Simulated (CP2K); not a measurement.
# SiCl (SMILES [Si]Cl) at GFN1-xTB

Aim: the vertical doublet–quartet gap of SiCl at GFN1-xTB, from 2 runs. 

Program for the calculation: CP2K 2026.2.

9 further runs of the same task are left out: 8 that didn't finish, 1 set aside as unsound or not needed. Runs told in other sessions of the task aren't counted.

## 1. The system as given

SiCl: 2 atoms, total charge 0, spin state doublet. As SMILES, `[Si]Cl`. The coordinates come from a PBE0-D4/def2-TZVP relaxation.

Bond lengths: Si1–Cl2 2.067 Å.

## 2. A single-point energy at GFN1-xTB

run.inp reads:

```
&GLOBAL
    PROJECT run
    RUN_TYPE ENERGY
    PRINT_LEVEL MEDIUM
&END GLOBAL

&FORCE_EVAL
    METHOD QS
    &DFT
        MULTIPLICITY 2
        LSD T
        &QS
            METHOD XTB
            EPS_DEFAULT 1.0E-10
            &XTB
                GFN_TYPE 1
                CHECK_ATOMIC_CHARGES F
            &END XTB
        &END QS
        &POISSON
            PERIODIC NONE
            POISSON_SOLVER ANALYTIC
        &END POISSON
        &SCF
            SCF_GUESS ATOMIC
            EPS_SCF 1.0E-06
            MAX_SCF 30
            &OT
                MINIMIZER DIIS
                PRECONDITIONER FULL_SINGLE_INVERSE
            &END OT
            &OUTER_SCF
                EPS_SCF 1.0E-06
                MAX_SCF 10
            &END OUTER_SCF
        &END SCF
        &PRINT
            &MOMENTS
                PERIODIC F
                REFERENCE COM
                MAX_MOMENT 1
            &END MOMENTS
            &MO_CUBES
                NLUMO 5
                NHOMO -1
                WRITE_CUBE F
            &END MO_CUBES
            &HIRSHFELD OFF
            &END HIRSHFELD
        &END PRINT
    &END DFT
    &SUBSYS
        &CELL
            ABC 9.8 8.6 8.9
            PERIODIC NONE
        &END CELL
        &COORD
            Si     5.781810     4.006340     4.902120
            Cl     4.018190     4.593660     3.997880
        &END COORD
    &END SUBSYS
&END FORCE_EVAL
```

Command:

```
$ OMP_NUM_THREADS=1 cp2k.psmp -i run.inp -o run.out
```

The log of the run:

```text
CP2K| version string:                                       CP2K version 2026.2
[...]
 GLOBAL| Method name                                                        CP2K
[...]
 GLOBAL| Run type                                                         ENERGY
[...]
                             - Atoms:                                          2
[...]
                             - Spherical basis functions:                     18
[...]
 Number of electrons:                                                          6
[...]
     1 OT DIIS     0.80E-01    0.0     0.00361320        -6.0304356208 -6.03E+00
[...]
    12 OT DIIS     0.80E-01    0.0     0.00000070        -6.0308695241 -8.53E-11
  *** SCF run converged in    12 steps ***
[...]
 TB_DIPOLE| Moment [Debye]          1.45113345      -0.48325586       0.74402247
 TB_DIPOLE| Derivative [a.u.]       0.00000000       0.00000000       0.00000000
[...]
 ENERGY| Total FORCE_EVAL ( QS ) energy [hartree]             -6.030869524148557
[...]
```

It took 0.32 s on 1 thread of Arm Neoverse V2, shared host; peak memory 0.15 GiB.

## 3. The quartet, same level

job.inp reads:

```
&GLOBAL
    PROJECT_NAME job
    RUN_TYPE ENERGY
    PRINT_LEVEL MEDIUM
&END GLOBAL

&FORCE_EVAL
    METHOD Quickstep
    &DFT
        CHARGE 0
        MULTIPLICITY 4
        UKS T
        &QS
            METHOD XTB
            EPS_DEFAULT 1.0E-10
            &XTB
                GFN_TYPE 1
                CHECK_ATOMIC_CHARGES F
            &END XTB
        &END QS
        &POISSON
            PERIODIC NONE
            POISSON_SOLVER ANALYTIC
        &END POISSON
        ! self-consistent field
        &SCF
            SCF_GUESS ATOMIC
            EPS_SCF 1.0E-06
            MAX_SCF 30
            &OT ON
                MINIMIZER DIIS
                PRECONDITIONER FULL_SINGLE_INVERSE
            &END OT
            &OUTER_SCF
                EPS_SCF 1.0E-06
                MAX_SCF 10
            &END OUTER_SCF
        &END SCF
        &PRINT
            &MOMENTS
                PERIODIC F
                REFERENCE COM
                MAX_MOMENT 1
            &END MOMENTS
            &MO_CUBES
                NLUMO 5
                NHOMO -1
                WRITE_CUBE F
            &END MO_CUBES
            &HIRSHFELD OFF
            &END HIRSHFELD
        &END PRINT
    &END DFT
    ! atoms, cell and kinds
    &SUBSYS
        &CELL
            ABC [angstrom] 9.8 8.6 8.9
            PERIODIC NONE
        &END CELL
        &COORD
            Si     5.781810     4.006340     4.902120
            Cl     4.018190     4.593660     3.997880
        &END COORD
    &END SUBSYS
&END FORCE_EVAL
```

Command:

```
$ OMP_NUM_THREADS=1 cp2k.psmp -i job.inp > job.out 2>&1
```

The log of the run:

```text
CP2K| version string:                                       CP2K version 2026.2
[...]
 GLOBAL| Method name                                                        CP2K
[...]
 GLOBAL| Run type                                                         ENERGY
[...]
                             - Atoms:                                          2
[...]
                             - Spherical basis functions:                     18
[...]
 Number of electrons:                                                          7
[...]
     1 OT DIIS     0.80E-01    0.0     0.00975928        -5.8586397078 -5.86E+00
[...]
    14 OT DIIS     0.80E-01    0.0     0.00000032        -5.8600194778 -5.09E-11
  *** SCF run converged in    14 steps ***
[...]
 TB_DIPOLE| Moment [Debye]         -1.10123652       0.36673333      -0.56462396
 TB_DIPOLE| Derivative [a.u.]       0.00000000       0.00000000       0.00000000
[...]
 ENERGY| Total FORCE_EVAL ( QS ) energy [hartree]             -5.860019477763956
[...]
```

Wall time 0.34 s (1 thread of Arm Neoverse V2, shared host); peak memory 0.15 GiB.

## 4. Summary of results

Level: GFN1-xTB.

| quantity | value |
| --- | --- |
| doublet: total energy | -6.03087 Eh |
| doublet: dipole moment (from atomic charges alone) | 1.70 D |
| doublet: HOMO energy (highest over α and β) | -7.01 eV |
| doublet: dispersion energy | -1.16 kJ/mol |
| quartet: total energy | -5.86002 Eh |
| quartet: dipole moment (from atomic charges alone) | 1.29 D |
| quartet: HOMO energy (highest over α and β) | -7.56 eV |
| quartet: dispersion energy | -1.16 kJ/mol |
| vertical energy of the quartet above the doublet | 4.649 eV |

What this shows: The method runs without spin polarisation, so open shells lack the exchange term that lowers high spin: such gaps come out too high and can have the wrong sign. At this shape the quartet lies 4.65 eV (107 kcal/mol) above the doublet. The dipole (doublet) comes from point charges on the atoms alone, without atomic dipoles, so it is partial. The dipole (quartet) comes from point charges on the atoms alone, without atomic dipoles, so it is partial.
